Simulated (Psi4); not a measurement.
# C4H5N (cyclopropanecarbonitrile): a chain of runs

Wanted: a structure relaxation (PBE0-D4/6-31G*), then the harmonic vibrations of C4H5N (cyclopropanecarbonitrile). 

Program for the calculation: Psi4 1.11.

## Step 1: The structure to begin with

The species is C4H5N (10 atoms), meant as a singlet with charge 0. SMILES: `N#CC1CC1`. All atoms were displaced at random from a relaxed shape. The run starts from this shape.

Bond lengths: N1–C2 1.149 Å, C2–C3 1.307 Å, C3–C4 1.616 Å, C3–C5 1.575 Å, C4–C5 1.508 Å, C3–H6 1.105 Å, C4–H7 1.208 Å, C4–H8 0.938 Å, C5–H9 1.106 Å, C5–H10 1.177 Å. Some angles: N1–C2–C3 173.1°, C2–C3–C4 120.4°, C2–C3–C5 124.6°, C4–C3–C5 56.4°, C3–C4–C5 60.4°, C3–C5–C4 63.2°, C2–C3–H6 124.4°, C4–C3–H6 107.4°, C5–C3–H6 104.3°, C3–C4–H7 108.8°.

## Step 2: A structure relaxation at PBE0-D4/6-31G(d) (density fitting, Cartesian functions) (run 1)

Contents of c4h5n_ase.py:

```python
import numpy as np
from ase.calculators.psi4 import Psi4
from ase import Atoms
from ase.optimize import BFGS

a = Atoms(['N', 'C', 'C', 'C', 'C', 'H', 'H', 'H', 'H', 'H'], positions=[
    [-0.879454, -1.583410, 2.110672],
    [-0.197822, -1.049134, 1.355054],
    [0.445862, -0.382441, 0.433392],
    [-0.205280, -0.172847, -1.030349],
    [0.001481, 1.019153, -0.130390],
    [1.544191, -0.391313, 0.308181],
    [0.678644, -0.174166, -1.853625],
    [-1.052193, -0.574323, -1.070484],
    [-0.874341, 1.482451, 0.360890],
    [0.814348, 1.852810, -0.304742],
])
calc = Psi4(atoms=a, method='pbe0-d4', basis='6-31G*', memory='1600MB', num_threads=1, charge=0, multiplicity=1, label='c4h5n', reference='rks')
a.calc = calc

opt = BFGS(a)
done = opt.run(fmax=0.05, steps=60)
print('converged:', done)
for s, p in zip(a.symbols, a.positions):
    print(f'{s:2s} {p[0]:12.6f} {p[1]:12.6f} {p[2]:12.6f}')
```

Started as:

```
$ python c4h5n_ase.py
```

c4h5n.dat:

```text
[...]
  Running in c1 symmetry.
[...]
  Nuclear repulsion =  147.982060278321597
[...]
  Multiplicity = 1
[...]
  Nalpha       = 18
  Nbeta        = 18
[...]
    Number of basis functions: 85
[...]
   @DF-RKS iter   1:  -209.65767454145407   -3.18867e-01   8.02015e-03 ADIIS/DIIS
[...]
   @DF-RKS iter  11:  -209.89144973256788   -6.48015e-12   4.39670e-09 DIIS
[...]
    Orbital Energies [Eh]
    ---------------------
    Doubly Occupied:
       1A    -14.391335     2A    -10.292763     3A    -10.272107
       4A    -10.267947     5A    -10.267596     6A     -0.936419
       7A     -0.905388     8A     -0.698901     9A     -0.647229
      10A     -0.566127    11A     -0.525669    12A     -0.443092
      13A     -0.406190    14A     -0.387561    15A     -0.374035
      16A     -0.361784    17A     -0.324106    18A     -0.303884
[...]
  @DF-RKS Final Energy:  -209.89144973256788
   => Energetics <=
    Nuclear Repulsion Energy =            147.9820602783215975
    One-Electron Energy =                -574.6289157404381740
    Two-Electron Energy =                 239.6542137248211475
    DFT Exchange-Correlation Energy =     -22.8935120261484215
    Empirical Dispersion Energy =          -0.0052959691239942
    VV10 Nonlocal Energy =                  0.0000000000000000
    Total Energy =                       -209.8914497325678781
[...]
 Multipole Moments:
 ------------------------------------------------------------------------------------
     Multipole            Electronic (a.u.)      Nuclear  (a.u.)        Total (a.u.)
 ------------------------------------------------------------------------------------
 L = 1.  Multiply by 2.5417464519 to convert [e a0] to [Debye]
 Dipole X            :         -0.7993800            1.5093165            0.7099365
 Dipole Y            :         -2.7616920            3.6595150            0.8978230
 Dipole Z            :          3.6157503           -4.8239884           -1.2082381
 Magnitude           :                                                    1.6643122
[...]
  -Total Gradient:
     Atom            X                  Y                   Z
    ------   -----------------  -----------------  -----------------
       1       -0.000330286617    -0.000264458593    -0.000566267163
       2        0.000473788598     0.000281150640     0.000069520650
       3        0.000030615959    -0.000122984083     0.000009629668
       4       -0.000026783812     0.000126701039     0.000298479999
       5       -0.000087661773     0.000159492744    -0.000582364801
       6       -0.000147782383     0.000158168392     0.000259025982
       7       -0.000396410290    -0.000137895025     0.000217340533
       8        0.000181262150    -0.000066243878     0.000213407606
       9        0.000668857123    -0.000033638865    -0.000019863178
      10       -0.000365191957    -0.000094797568     0.000092101323
[...]
```

The script printed:

```text
Step     Time          Energy          fmax
BFGS:    0 hh:mm:ss    -5709.737196       12.086780
BFGS:    1 hh:mm:ss    -5710.699240        8.045848
BFGS:    2 hh:mm:ss    -5710.686068        9.106822
BFGS:    3 hh:mm:ss    -5711.292264        1.597959
BFGS:    4 hh:mm:ss    -5711.355879        1.281919
BFGS:    5 hh:mm:ss    -5711.387454        0.637973
BFGS:    6 hh:mm:ss    -5711.420752        0.311630
BFGS:    7 hh:mm:ss    -5711.425049        0.231020
BFGS:    8 hh:mm:ss    -5711.431594        0.142426
BFGS:    9 hh:mm:ss    -5711.433223        0.125180
BFGS:   10 hh:mm:ss    -5711.435108        0.110813
BFGS:   11 hh:mm:ss    -5711.436199        0.080502
BFGS:   12 hh:mm:ss    -5711.436821        0.066333
BFGS:   13 hh:mm:ss    -5711.437073        0.051749
BFGS:   14 hh:mm:ss    -5711.437262        0.036349
converged: True
N     -0.857299    -1.603881     2.141218
C     -0.234460    -1.018452     1.355958
C      0.510461    -0.301088     0.359761
C     -0.105919    -0.125642    -1.011367
C      0.014136     1.051259    -0.105522
H      1.585702    -0.445280     0.414148
H      0.563674    -0.206615    -1.861172
H     -1.089613    -0.557518    -1.162640
H     -0.884485     1.436217     0.363650
H      0.773312     1.797605    -0.315103
```

Run time: 90 s. Hardware: 1 thread of Intel Xeon 6975P-C (Granite Rapids), shared host; peak memory 1.1 GiB.

The path in brief:

| step | energy from the first frame kept (eV) | largest force (eV/Å) |
| --- | --- | --- |
| 0 | 0.0000 | 12.0868 |
| 1 | -0.9620 | 8.0458 |
| 2 | -0.9489 | 9.1068 |
| 3 | -1.5551 | 1.5980 |
| 4 | -1.6187 | 1.2819 |
| 5 | -1.6503 | 0.6380 |
| 6 | -1.6836 | 0.3116 |
| 7 | -1.6879 | 0.2310 |
| 8 | -1.6944 | 0.1424 |
| 9 | -1.6960 | 0.1252 |
| 10 | -1.6979 | 0.1108 |
| 11 | -1.6990 | 0.0805 |
| 12 | -1.6996 | 0.0663 |
| 13 | -1.6999 | 0.0517 |
| 14 | -1.7001 | 0.0363 |

After the run. Bond lengths: N1–C2 1.161 Å, C2–C3 1.436 Å, C3–C4 1.514 Å, C3–C5 1.514 Å, C4–C5 1.490 Å, C3–H6 1.086 Å, C4–H7 1.085 Å, C4–H8 1.085 Å, C5–H9 1.084 Å, C5–H10 1.085 Å. Some angles: N1–C2–C3 178.6°, C2–C3–C4 118.4°, C2–C3–C5 119.3°, C4–C3–C5 59.0°, C3–C4–C5 60.5°, C3–C5–C4 60.5°, C2–C3–H6 114.4°, C4–C3–H6 117.6°, C5–C3–H6 117.3°, C3–C4–H7 116.7°.

## Step 3: Vibrational wavenumbers at PBE0-D4/6-31G(d) (density fitting, Cartesian functions) (run 2)

Contents of c4h5n.xyz:

```xyz
10
C4H5N
N     -0.884545    -1.631283     2.140027
C     -0.261706    -1.045855     1.354766
C      0.483215    -0.328490     0.358570
C     -0.133165    -0.153044    -1.012559
C     -0.013110     1.023857    -0.106713
H      1.558456    -0.472682     0.412957
H      0.536428    -0.234017    -1.862363
H     -1.116859    -0.584920    -1.163832
H     -0.911731     1.408815     0.362459
H      0.746066     1.770203    -0.316294
```

Contents of c4h5n_ase.py:

```python
import numpy as np
from ase.calculators.psi4 import Psi4
from ase.io import read
from ase.vibrations import Vibrations

mol = read('c4h5n.xyz')
calc = Psi4(atoms=mol, method='pbe0-d4', basis='6-31G*', memory='1600MB', num_threads=1, charge=0, multiplicity=1, label='c4h5n')
mol.calc = calc

vib = Vibrations(mol, delta=0.005)
vib.run()
vib.summary()
```

Started as:

```
$ python c4h5n_ase.py
```

c4h5n.dat, shortened:

```text
[...]
  Running in c1 symmetry.
[...]
  Nuclear repulsion =  147.985854784145204
[...]
  Multiplicity = 1
[...]
  Nalpha       = 18
  Nbeta        = 18
[...]
    Number of basis functions: 85
[...]
   @DF-RKS iter   1:  -209.65768686527662   -3.18630e-01   8.02007e-03 ADIIS/DIIS
[...]
   @DF-RKS iter  11:  -209.89144648963855   -6.73595e-12   4.38556e-09 DIIS
[...]
  @DF-RKS Final Energy:  -209.89144648963855
   => Energetics <=
    Nuclear Repulsion Energy =            147.9858547841452037
    One-Electron Energy =                -574.6362497608305375
    Two-Electron Energy =                 239.6580096058131062
    DFT Exchange-Correlation Energy =     -22.8937650153937255
    Empirical Dispersion Energy =          -0.0052961033725989
    VV10 Nonlocal Energy =                  0.0000000000000000
    Total Energy =                       -209.8914464896385539
[...]
 Multipole Moments:
 ------------------------------------------------------------------------------------
     Multipole            Electronic (a.u.)      Nuclear  (a.u.)        Total (a.u.)
 ------------------------------------------------------------------------------------
 L = 1.  Multiply by 2.5417464519 to convert [e a0] to [Debye]
 Dipole X            :         -0.7990127            1.5093157            0.7103029
 Dipole Y            :         -2.7614565            3.6595150            0.8980584
 Dipole Z            :          3.6120160           -4.8196517           -1.2076357
 Magnitude           :                                                    1.6641584
[...]
  -Total Gradient:
     Atom            X                  Y                   Z
    ------   -----------------  -----------------  -----------------
       1       -0.000324540464    -0.000265760134    -0.000574725306
       2        0.000462452493     0.000317918085     0.000079658231
       3        0.000177931016    -0.000015038005    -0.000047573263
       4       -0.000246359641    -0.000036248197     0.000357626698
       5        0.000383639896     0.000517468027    -0.001061697121
       6       -0.000147445304     0.000134964229     0.000265595883
       7       -0.000401138310    -0.000110737453     0.000224393120
       8        0.000193259116    -0.000117604345     0.000204999598
       9        0.000731714866     0.000055447522    -0.000039172806
      10       -0.000828946113    -0.000474873521     0.000581814088
[...]
```

Standard output:

```text
---------------------
  #    meV     cm^-1
---------------------
  0    3.7i     30.0i
  1    2.0i     16.1i
  2    1.3i     10.5i
  3    0.1i      0.5i
  4    0.0i      0.3i
  5    0.0       0.4
  6   26.3     211.9
  7   26.8     215.8
  8   67.0     540.3
  9   69.6     561.0
 10   95.8     772.9
 11  102.4     825.9
 12  104.3     840.8
 13  116.2     937.1
 14  123.7     997.9
 15  134.3    1083.4
 16  136.0    1097.0
 17  139.0    1121.0
 18  143.0    1153.7
 19  150.5    1213.8
 20  154.6    1246.9
 21  174.6    1408.1
 22  184.6    1489.0
 23  190.1    1533.6
 24  296.6    2392.3
 25  395.9    3193.5
 26  396.5    3197.7
 27  398.9    3217.2
 28  406.6    3279.6
 29  408.2    3292.5
---------------------
Zero-point energy: 2.221 eV
```

Wall time 5.9 min (1 thread of Intel Xeon 6975P-C (Granite Rapids), shared host); peak memory 2.4 GiB.

## Step 4: Summary of results

| quantity | value |
| --- | --- |
| run 1, PBE0-D4/6-31G*: total energy at the end | -209.89145 Eh |
| run 1, PBE0-D4/6-31G*: dipole moment | 4.23 D |
| run 1, PBE0-D4/6-31G*: HOMO energy | -8.27 eV |
| run 1, PBE0-D4/6-31G*: LUMO energy | 1.00 eV |
| run 1, PBE0-D4/6-31G*: HOMO–LUMO gap | 9.27 eV |
| run 1, PBE0-D4/6-31G*: dispersion energy | -13.90 kJ/mol |

In words: The optimisation (run 1, PBE0-D4/6-31G*) took 14 steps and changed the energy by -1.700 eV.
